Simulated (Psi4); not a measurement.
**CH2NO (SMILES [NH]C=O): U-wB97X/aug-cc-pVDZ**

What is the vertical doublet–quartet gap of CH2NO at U-wB97X/aug-cc-pVDZ? Input form: a Python script.

The calculation is run with Psi4 1.11.

## 1. The system as given

CH2NO has 5 atoms, charge 0, and is taken as a doublet. SMILES: `[NH]C=O`. Geometry: relaxed at GFN2-xTB.

Bond lengths: N1–C2 1.289 Å, C2–O3 1.238 Å, N1–H4 1.014 Å, C2–H5 1.091 Å. Angles: N1–C2–O3 116.9°, N1–C2–H5 118.8°, O3–C2–H5 124.3°, C2–N1–H4 117.7°.

## 2. Energy and gradient at U-wB97X/aug-cc-pVDZ

File ch2no.xyz:

```xyz
5
CH2NO
N     -0.692170     0.521270    -0.310490
C      0.378250     0.047220     0.229380
O      0.568680    -1.171090     0.121450
H     -1.307920    -0.128300    -0.787250
H      1.053160     0.730900     0.746910
```

File calc.py:

```python
import psi4

psi4.set_memory('1600 MB')
psi4.set_num_threads(1)
psi4.core.set_output_file('ch2no.out', False)

with open('ch2no.xyz') as f:
    atoms = ''.join(f.readlines()[2:])
mol = psi4.geometry('0 2\n' + atoms + 'symmetry c1\nno_reorient\nno_com')

options = {'basis': 'aug-cc-pVDZ', 'reference': 'uks', 'puream': True, 'e_convergence': 1e-09, 'd_convergence': 1e-08, 'scf_type': 'pk', 'dft_radial_points': 99, 'dft_spherical_points': 590, 'maxiter': 200}
psi4.set_options(options)

e, wfn = psi4.gradient("wb97x", return_wfn=True)
psi4.oeprop(wfn, "WIBERG_LOWDIN_INDICES", "DIPOLE", "MAYER_INDICES", title="WB97X")
print('gradient / Eh bohr^-1')
print(e.np.round(6))
print(f'energy = {wfn.energy():.10f} Eh')
```

Command:

```console
$ python calc.py
```

ch2no.out, shortened:

```text
[...]
  Running in c1 symmetry.
[...]
  Nuclear repulsion =   65.542117743121992
[...]
  Multiplicity = 2
[...]
  Nalpha       = 12
  Nbeta        = 11
[...]
    Number of basis functions: 87
[...]
   @UKS iter   1:  -169.07041179106830   -5.85383e-01   5.48810e-03 DIIS/ADIIS
[...]
   @UKS iter  22:  -169.17227095503884    1.54330e-11   5.15598e-09 DIIS
[...]
   @S^2 Observed:                7.579350086E-01
[...]
    Orbital Energies [Eh]
    ---------------------
    Alpha Occupied:
       1A    -19.280672     2A    -14.444065     3A    -10.399848
       4A     -1.244578     5A     -1.042828     6A     -0.764138
       7A     -0.644894     8A     -0.627814     9A     -0.568577
      10A     -0.480654    11A     -0.436953    12A     -0.401623
    Alpha Virtual:
      13A      0.047262    14A      0.056480    15A      0.077111
      16A      0.098891    17A      0.113795    18A      0.126682
      19A      0.159707    20A      0.180170    21A      0.184898
      22A      0.204392    23A      0.223404    24A      0.256884
      25A      0.268024    26A      0.277771    27A      0.298915
[...]
  @UKS Final Energy:  -169.17227095503884
   => Energetics <=
    Nuclear Repulsion Energy =             65.5421177431219917
    One-Electron Energy =                -359.2733439328575855
    Two-Electron Energy =                 139.7917086019083399
    DFT Exchange-Correlation Energy =     -15.2327533672115933
    Empirical Dispersion Energy =           0.0000000000000000
    VV10 Nonlocal Energy =                  0.0000000000000000
    Total Energy =                       -169.1722709550388402
[...]
  -Total Gradient:
     Atom            X                  Y                   Z
    ------   -----------------  -----------------  -----------------
       1        0.013702847087    -0.008594182870     0.006550435425
       2       -0.007589558540    -0.025475589179    -0.009150353920
       3       -0.004624251733     0.028433208656     0.002471161228
       4        0.004792962919     0.004823521755     0.003626213908
       5       -0.006269229826     0.000778475551    -0.003496204303
[...]
 Multipole Moments:
 ------------------------------------------------------------------------------------
     Multipole            Electronic (a.u.)      Nuclear  (a.u.)        Total (a.u.)
 ------------------------------------------------------------------------------------
 L = 1.  Multiply by 2.5417464519 to convert [e a0] to [Debye]
 Dipole X            :         -3.1920608            3.2484203            0.0563595
 Dipole Y            :          9.4292201           -9.1347660            0.2944541
 Dipole Z            :         -0.1671241            0.2534312            0.0863070
 Magnitude           :                                                    0.3119752
[...]
```

Standard output:

```text
gradient / Eh bohr^-1
[[ 0.013703 -0.008594  0.00655 ]
 [-0.00759  -0.025476 -0.00915 ]
 [-0.004624  0.028433  0.002471]
 [ 0.004793  0.004824  0.003626]
 [-0.006269  0.000778 -0.003496]]
energy = -169.1722709550 Eh
```

It took 67 s on 1 thread of AMD EPYC 7R43 (Zen 3), shared host; peak memory 0.77 GiB.

## 3. The quartet

ch2no.xyz is that of step 2.

File job.py:

```python
import psi4

psi4.set_memory('1600 MB')
psi4.set_num_threads(1)
psi4.core.set_output_file('ch2no.out', False)

with open('ch2no.xyz') as f:
    atoms = ''.join(f.readlines()[2:])
m = psi4.geometry('0 4\n' + atoms + 'symmetry c1')

options = {'reference': 'uks', 'puream': True, 'e_convergence': 1e-09, 'd_convergence': 1e-08, 'scf_type': 'pk', 'dft_radial_points': 99, 'dft_spherical_points': 590, 'maxiter': 200}
psi4.set_options(options)

energy_value, wavefunction = psi4.gradient("wb97x/aug-cc-pVDZ", return_wfn=True)
psi4.oeprop(wavefunction, "MULLIKEN_CHARGES", "LOWDIN_CHARGES", "WIBERG_LOWDIN_INDICES", title="WB97X")
print('gradient / Eh bohr^-1')
print(energy_value.np.round(6))
print(f'energy = {wavefunction.energy():.10f} Eh')
```

Command:

```console
$ python job.py
```

ch2no.out, shortened:

```text
[...]
  Running in c1 symmetry.
[...]
  Nuclear repulsion =   65.542117743121992
[...]
  Multiplicity = 4
[...]
  Nalpha       = 13
  Nbeta        = 10
[...]
    Number of basis functions: 87
[...]
   @UKS iter   1:  -168.90797387987013   -4.22945e-01   4.38657e-03 ADIIS/DIIS
[...]
   @UKS iter  18:  -168.99243789631223   -2.61480e-12   5.46332e-09 DIIS
[...]
   @S^2 Observed:                3.764435596E+00
[...]
  @UKS Final Energy:  -168.99243789631223
   => Energetics <=
    Nuclear Repulsion Energy =             65.5421177431219917
    One-Electron Energy =                -358.8879605120303609
    Two-Electron Energy =                 139.6172800597148012
    DFT Exchange-Correlation Energy =     -15.2638751871186642
    Empirical Dispersion Energy =           0.0000000000000000
    VV10 Nonlocal Energy =                  0.0000000000000000
    Total Energy =                       -168.9924378963122251
[...]
 Multipole Moments:
 ------------------------------------------------------------------------------------
     Multipole            Electronic (a.u.)      Nuclear  (a.u.)        Total (a.u.)
 ------------------------------------------------------------------------------------
 L = 1.  Multiply by 2.5417464519 to convert [e a0] to [Debye]
 Dipole X            :          0.1613049           -0.3912544           -0.2299495
 Dipole Y            :         -1.0665452            0.9952082           -0.0713370
 Dipole Z            :         -0.0977071           -0.0494093           -0.1471164
 Magnitude           :                                                    0.2821506
[...]
  -Total Gradient:
     Atom            X                  Y                   Z
    ------   -----------------  -----------------  -----------------
       1        0.159004103821    -0.058342540417     0.082342652722
       2       -0.157362268563    -0.055285052967    -0.101810914949
       3        0.000089701442     0.096787024461     0.017446418374
       4        0.003167762697     0.008837556344     0.003451451587
       5       -0.004879055497     0.007997028222    -0.001418852739
[...]
```

On the terminal:

```text
gradient / Eh bohr^-1
[[ 1.59004e-01 -5.83430e-02  8.23430e-02]
 [-1.57362e-01 -5.52850e-02 -1.01811e-01]
 [ 9.00000e-05  9.67870e-02  1.74460e-02]
 [ 3.16800e-03  8.83800e-03  3.45100e-03]
 [-4.87900e-03  7.99700e-03 -1.41900e-03]]
energy = -168.9924378963 Eh
```

Run time: 63 s. Hardware: 1 thread of AMD EPYC 7R43 (Zen 3), shared host; peak memory 0.74 GiB.

## 4. Results

Level: U-wB97X/aug-cc-pVDZ.

| quantity | value |
| --- | --- |
| doublet: total energy | -169.17227 Eh |
| doublet: dipole moment | 0.79 D |
| doublet: HOMO energy (highest over α and β) | -10.46 eV |
| doublet: LUMO energy (lowest over α and β) | -2.83 eV |
| doublet: ⟨S²⟩ | 0.758 |
| doublet: largest force on an atom | 1.487 eV/Å |
| quartet: total energy | -168.99244 Eh |
| quartet: dipole moment | 0.72 D |
| quartet: HOMO energy (highest over α and β) | -5.59 eV |
| quartet: LUMO energy (lowest over α and β) | -2.97 eV |
| quartet: ⟨S²⟩ | 3.764 |
| quartet: largest force on an atom | 10.048 eV/Å |
| vertical energy of the quartet above the doublet | 4.894 eV |

In words: At this shape the quartet lies 4.89 eV (113 kcal/mol) above the doublet. The largest force (doublet) is 1.49 eV/Å: the shape isn't a stationary point for this species at this level. Mulliken charges (quartet) run from -0.31 on H5 to +0.61 on C2; in a basis this large or diffuse they mean little.
